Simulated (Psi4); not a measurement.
# PBE/cc-pVDZ run of Si2H5Cl (SMILES [SiH3][SiH2]Cl)

Aim: the energy change on altering one bond length of Si2H5Cl at PBE/cc-pVDZ, from 2 runs. 

The calculation is run with Psi4 1.11.

### 1 Starting point

Si2H5Cl: 8 atoms, total charge 0, spin state singlet. As SMILES, `[SiH3][SiH2]Cl`. Geometry: relaxed at PBE0-D4/def2-TZVP.

Bond lengths: Si1–Si2 2.338 Å, Si2–Cl3 2.065 Å, Si1–H4 1.488 Å, Si1–H5 1.486 Å, Si1–H6 1.486 Å, Si2–H7 1.485 Å, Si2–H8 1.485 Å. Some angles: Si1–Si2–Cl3 108.7°, Si1–Si2–H7 111.9°, Si1–Si2–H8 111.8°, Cl3–Si2–H7 107.7°, Cl3–Si2–H8 107.7°, Si2–Si1–H4 109.6°, Si2–Si1–H5 109.6°, Si2–Si1–H6 109.6°, H7–Si2–H8 108.8°, H4–Si1–H5 109.3°.

### 2 A single-point energy at PBE/cc-pVDZ

job.json

```json
{
 "schema_name": "qcschema_input",
 "schema_version": 1,
 "molecule": {
  "schema_name": "qcschema_molecule",
  "schema_version": 2,
  "symbols": ["Si", "Si", "Cl", "H", "H", "H", "H", "H"],
  "geometry": [-1.33509151, 1.6663605, -0.73756011, 1.08356896, -1.77407489, 0.61586174, 4.59505804, -0.47791174, 1.71587132, -3.87960773, 0.77497668, -1.53634734, -0.06481761, 2.91150104, -2.91017823, -1.61477097, 3.50676477, 1.36457123, -0.07899055, -3.06664756, 2.81833754, 1.46869514, -3.64887217, -1.43600288],
  "molecular_charge": 0,
  "molecular_multiplicity": 1,
  "fix_symmetry": "c1"
 },
 "driver": "energy",
 "model": {
  "method": "pbe",
  "basis": "cc-pVDZ"
 },
 "keywords": {
  "puream": true,
  "e_convergence": 1e-09,
  "d_convergence": 1e-08,
  "scf_type": "pk",
  "dft_radial_points": 99,
  "dft_spherical_points": 590,
  "scf_properties": ["MULLIKEN_CHARGES", "LOWDIN_CHARGES", "QUADRUPOLE"]
 }
}
```

Launch:

```
$ psi4 --qcschema job.json -n 1 --memory 2200MB
```

stdout:

```text
[...]
  Running in c1 symmetry.
[...]
  Nuclear repulsion =  191.508261892085386
[...]
  Multiplicity = 1
[...]
  Nalpha       = 25
  Nbeta        = 25
[...]
    Number of basis functions: 79
[...]
   @RKS iter   1: -1041.63270174775630   -1.96477e-01   4.00197e-03 ADIIS/DIIS
[...]
   @RKS iter  11: -1041.71707868930935   -1.36424e-12   4.93691e-09 DIIS
[...]
    Orbital Energies [Eh]
    ---------------------
    Doubly Occupied:
       1A   -100.669070     2A    -65.461207     3A    -65.428118
       4A     -9.171122     5A     -6.993246     6A     -6.985680
       7A     -6.985642     8A     -5.093084     9A     -5.064424
      10A     -3.507036    11A     -3.502756    12A     -3.502714
      13A     -3.475478    14A     -3.475174    15A     -3.475057
      16A     -0.753612    17A     -0.520431    18A     -0.463714
      19A     -0.354481    20A     -0.346328    21A     -0.320634
      22A     -0.315057    23A     -0.310954    24A     -0.274475
      25A     -0.254920
[...]
  @RKS Final Energy: -1041.71707868930935
   => Energetics <=
    Nuclear Repulsion Energy =            191.5082618920853861
    One-Electron Energy =               -1822.4597178995277318
    Two-Electron Energy =                 660.6636025138749346
    DFT Exchange-Correlation Energy =     -71.4292251957418500
    Empirical Dispersion Energy =           0.0000000000000000
    VV10 Nonlocal Energy =                  0.0000000000000000
    Total Energy =                      -1041.7170786893093464
[...]
 Multipole Moments:
 ------------------------------------------------------------------------------------
     Multipole            Electronic (a.u.)      Nuclear  (a.u.)        Total (a.u.)
 ------------------------------------------------------------------------------------
 L = 1.  Multiply by 2.5417464519 to convert [e a0] to [Debye]
 Dipole X            :          6.9418098           -7.4416977           -0.4998879
 Dipole Y            :         -0.9555093            0.8721677           -0.0833417
 Dipole Z            :          2.6604270           -2.8305720           -0.1701450
 Magnitude           :                                                    0.5345868
 L = 2.  Multiply by 1.3450342976 to convert [e a0^2] to [Debye ang]
 Quadrupole XX       :       -354.1109797          322.0795746          -32.0314051
 Quadrupole XY       :         97.0231964          -96.6016733            0.4215231
[...]
  Mulliken Charges: (a.u.)
   Center  Symbol    Alpha    Beta     Spin     Total
       1    SI     6.97267  6.97267  0.00000  0.05465
       2    SI     6.89805  6.89805  0.00000  0.20390
       3    CL     8.59711  8.59711  0.00000 -0.19421
       4     H     0.50931  0.50931  0.00000 -0.01861
       5     H     0.50415  0.50415  0.00000 -0.00830
       6     H     0.50413  0.50413  0.00000 -0.00826
       7     H     0.50729  0.50729  0.00000 -0.01457
       8     H     0.50730  0.50730  0.00000 -0.01459
   Total alpha = 25.00000, Total beta = 25.00000, Total charge =  0.00000
[...]
```

The result, in JSON:

```text
{
 "driver": "energy",
 "model": {
  "method": "pbe",
  "basis": "cc-pVDZ"
 },
 "success": true,
 "return_result": -1041.7170786893093,
 "properties": {
  "calcinfo_nbasis": 79,
  "calcinfo_nmo": 79,
  "calcinfo_nalpha": 25,
  "calcinfo_nbeta": 25,
  "calcinfo_natom": 8,
  "nuclear_repulsion_energy": 191.5082618920854,
  "return_energy": -1041.7170786893093,
  "scf_one_electron_energy": -1822.4597178995277,
  "scf_two_electron_energy": 660.6636025138749,
  "scf_xc_energy": -71.42922519574185,
  "scf_dipole_moment": [-0.499887889710406, -0.0833416590327557, -0.17014500555938294],
  "scf_total_energy": -1041.7170786893093,
  "scf_iterations": 11
 }
}
```

Run time: 22 s. Hardware: 1 thread of AMD EPYC 7R43 (Zen 3), shared host; peak memory 1.3 GiB.

### 3 The distorted shape

input.json

```json
{
 "schema_name": "qcschema_input",
 "schema_version": 1,
 "molecule": {
  "schema_name": "qcschema_molecule",
  "schema_version": 2,
  "symbols": ["Si", "Si", "Cl", "H", "H", "H", "H", "H"],
  "geometry": [-1.16067168, 1.86028608, -1.0680014, 1.25798879, -1.5801493, 0.28542045, 4.76947788, -0.28398615, 1.38543003, -3.7051879, 0.96890227, -1.86678863, 0.10960223, 3.10542662, -3.24061952, -1.44035114, 3.70069035, 1.03412994, -0.07899055, -3.06664756, 2.81833754, 1.64311498, -3.45494659, -1.76644417],
  "molecular_charge": 0,
  "molecular_multiplicity": 1,
  "fix_symmetry": "c1",
  "fix_com": true,
  "fix_orientation": true
 },
 "driver": "energy",
 "model": {
  "method": "pbe",
  "basis": "cc-pVDZ"
 },
 "keywords": {
  "puream": true,
  "e_convergence": 1e-09,
  "d_convergence": 1e-08,
  "scf_type": "pk",
  "dft_radial_points": 99,
  "dft_spherical_points": 590
 }
}
```

Launch:

```
$ psi4 --qcschema input.json -n 1 --memory 2200MB
```

stdout:

```text
[...]
  Running in c1 symmetry.
[...]
  Nuclear repulsion =  190.542387099700164
[...]
  Multiplicity = 1
[...]
  Nalpha       = 25
  Nbeta        = 25
[...]
    Number of basis functions: 79
[...]
   @RKS iter   1: -1041.62609570291511   -2.33103e-01   3.96030e-03 ADIIS/DIIS
[...]
   @RKS iter  11: -1041.70825486623903    2.04636e-12   5.61479e-09 DIIS
[...]
    Orbital Energies [Eh]
    ---------------------
    Doubly Occupied:
       1A   -100.672010     2A    -65.473808     3A    -65.430595
       4A     -9.174014     5A     -6.996158     6A     -6.988606
       7A     -6.988500     8A     -5.101983     9A     -5.066804
      10A     -3.515985    11A     -3.512268    12A     -3.511649
      13A     -3.477949    14A     -3.477518    15A     -3.477403
      16A     -0.756043    17A     -0.519364    18A     -0.459564
      19A     -0.355245    20A     -0.338038    21A     -0.322241
      22A     -0.315039    23A     -0.311887    24A     -0.272474
      25A     -0.255524
[...]
  @RKS Final Energy: -1041.70825486623903
   => Energetics <=
    Nuclear Repulsion Energy =            190.5423870997001643
    One-Electron Energy =               -1820.4101135418452486
    Two-Electron Energy =                 659.5418974621181860
    DFT Exchange-Correlation Energy =     -71.3824258862120189
    Empirical Dispersion Energy =           0.0000000000000000
    VV10 Nonlocal Energy =                  0.0000000000000000
    Total Energy =                      -1041.7082548662390309
[...]
 Multipole Moments:
 ------------------------------------------------------------------------------------
     Multipole            Electronic (a.u.)      Nuclear  (a.u.)        Total (a.u.)
 ------------------------------------------------------------------------------------
 L = 1.  Multiply by 2.5417464519 to convert [e a0] to [Debye]
 Dipole X            :        -79.4231507           78.9717511           -0.4513996
 Dipole Y            :         -0.3554806            0.3475755           -0.0079051
 Dipole Z            :         -9.8350468            9.5747924           -0.2602544
 Magnitude           :                                                    0.5211108
[...]
```

The result, in JSON:

```text
{
 "driver": "energy",
 "model": {
  "method": "pbe",
  "basis": "cc-pVDZ"
 },
 "success": true,
 "return_result": -1041.708254866239,
 "properties": {
  "calcinfo_nbasis": 79,
  "calcinfo_nmo": 79,
  "calcinfo_nalpha": 25,
  "calcinfo_nbeta": 25,
  "calcinfo_natom": 8,
  "nuclear_repulsion_energy": 190.54238709970016,
  "return_energy": -1041.708254866239,
  "scf_one_electron_energy": -1820.4101135418452,
  "scf_two_electron_energy": 659.5418974621182,
  "scf_xc_energy": -71.38242588621202,
  "scf_dipole_moment": [-0.45139956270001846, -0.007905136000355417, -0.26025442837776325],
  "scf_total_energy": -1041.708254866239,
  "scf_iterations": 11
 }
}
```

Run time: 22 s. Hardware: 1 thread of AMD EPYC 7R43 (Zen 3), shared host; peak memory 1.3 GiB.

### 4 Outcome

At PBE/cc-pVDZ:

```
                                                          quantity           value
                                         first shape: total energy  -1041.71708 Eh
                                        first shape: dipole moment          1.36 D
                                          first shape: HOMO energy        -6.94 eV
                                          first shape: LUMO energy        -1.19 eV
                                        first shape: HOMO–LUMO gap         5.75 eV
                                     distorted shape: total energy  -1041.70825 Eh
                                    distorted shape: dipole moment          1.32 D
                                      distorted shape: HOMO energy        -6.95 eV
                                      distorted shape: LUMO energy        -1.21 eV
                                    distorted shape: HOMO–LUMO gap         5.74 eV
energy change with the Si2–H7 bond stretched from 1.485 to 1.708 Å        0.240 eV
```

What this shows: With the Si2–H7 bond stretched from 1.485 to 1.708 Å the energy rises by 0.24 eV (5.5 kcal/mol). The first shape isn't relaxed at this level, so the change isn't measured from a minimum.
